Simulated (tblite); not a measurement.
# BHF2 (SMILES FBF): IPEA1-xTB (GBe ε = 78.4, born kernel p16)

Aim: the vertical ionisation energy of BHF2 at IPEA1-xTB (GBe ε = 78.4, born kernel p16), from 2 runs. Input form: an ASE script.

The calculation is run with tblite 0.8.0.

4 further runs of the same task are left out: 4 set aside as unsound or not needed.

## (1) The structure to begin with

The species is BHF2 (4 atoms), meant as a singlet with charge 0. SMILES: `FBF`. Geometry: relaxed at PBE0-D4/def2-TZVP.

Bond lengths: F1–B2 1.313 Å, B2–F3 1.313 Å, B2–H4 1.191 Å. Angles: F1–B2–F3 118.1°, F1–B2–H4 121.0°, F3–B2–H4 121.0°.

## (2) The energy at IPEA1-xTB (GBe ε = 78.4, born kernel p16)

Input file xtb_job.py:

```python
import json
import numpy as np
from ase import Atom, Atoms
from tblite.ase import TBLite
from ase.units import kJ, mol as mol_
from ase.units import Debye

molecule = Atoms([
    Atom("F", (1.154300, 0.456900, -0.361900)),
    Atom("B", (-0.001900, -0.031000, 0.025200)),
    Atom("F", (-1.095400, 0.528700, -0.438900)),
    Atom("H", (-0.057000, -0.954600, 0.775600)),
])
start = molecule.get_positions()

molecule.calc = TBLite(
    method="IPEA1-xTB",
    charge=0,
    solvation=("gbe", 78.4, "p16"),
    verbosity=0,
)
print(f"Potential energy: {molecule.get_potential_energy() / (kJ / mol_):.6f} kJ/mol")
print(f"Dipole: {np.linalg.norm(molecule.get_dipole_moment()) / Debye:.4f} D")
print("Charges:", np.round(molecule.get_charges(), 4))
json.dump(dict(energy=molecule.get_potential_energy(), forces=molecule.get_forces().tolist(), dipole=molecule.get_dipole_moment().tolist(), charges=molecule.get_charges().tolist(),
               symbols=molecule.get_chemical_symbols(), start=start.tolist(), final=molecule.positions.tolist()), open("results.json", "w"))
```

The run is started by

```sh
python xtb_job.py
```

The program printed:

```text
Potential energy: -34269.857160 kJ/mol
Dipole: 0.8729 D
Charges: [-0.1201  0.211  -0.12    0.0291]
```

Run time: 0.16 s. Hardware: 1 thread of Arm Neoverse V2, shared host.

## (3) The doublet cation, same level

Input file calc.py:

```python
# IPEA1-xTB single point with ASE
import json
import numpy as np
from ase import Atoms
from tblite.ase import TBLite
from ase.units import kcal, mol as mol_
from ase.units import Debye

molecule = Atoms(
    symbols=["F", "B", "F", "H"],
    positions=[
        [1.154300, 0.456900, -0.361900],
        [-0.001900, -0.031000, 0.025200],
        [-1.095400, 0.528700, -0.438900],
        [-0.057000, -0.954600, 0.775600],
    ],
)
start = molecule.get_positions()

molecule.calc = TBLite(
    method="IPEA1-xTB",
    charge=1,
    multiplicity=2,
    solvation=("gbe", 78.4, "p16"),
    verbosity=0,
)
print(f"E: {molecule.get_potential_energy() / (kcal / mol_):.6f} kcal/mol")
print(f"Dipole: {np.linalg.norm(molecule.get_dipole_moment()) / Debye:.4f} D")
print("Charges:", np.round(molecule.get_charges(), 4))
json.dump(dict(energy=molecule.get_potential_energy(), forces=molecule.get_forces().tolist(), dipole=molecule.get_dipole_moment().tolist(), charges=molecule.get_charges().tolist(),
               symbols=molecule.get_chemical_symbols(), start=start.tolist(), final=molecule.positions.tolist()), open("results.json", "w"))
```

The run is started by

```sh
python calc.py
```

The program printed:

```text
E: -7826.228457 kcal/mol
Dipole: 2.3243 D
Charges: [0.0986 0.4276 0.0987 0.3751]
```

Wall time 0.14 s (1 thread of Arm Neoverse V2, shared host).

## (4) Summary of results

Level: IPEA1-xTB (GBe ε = 78.4, born kernel p16).

| quantity | value |
| --- | --- |
| singlet BHF2: total energy | -13.05270 Eh |
| singlet BHF2: dipole moment | 0.87 D |
| singlet BHF2: largest force on an atom | 0.715 eV/Å |
| doublet cation: total energy | -12.47189 Eh |
| doublet cation: largest force on an atom | 4.127 eV/Å |
| vertical ionisation energy (to the doublet cation) | 15.805 eV |

Removing an electron at fixed nuclei costs 15.80 eV (1525 kJ/mol). The largest force (singlet BHF2) is 0.71 eV/Å: the shape isn't a stationary point for this species at this level. The continuum is in equilibrium with both charges, so this lies below a true vertical value in solution, where the slow polarisation stays frozen. No empirical shift is applied, and without it xTB methods put this difference several eV too high.
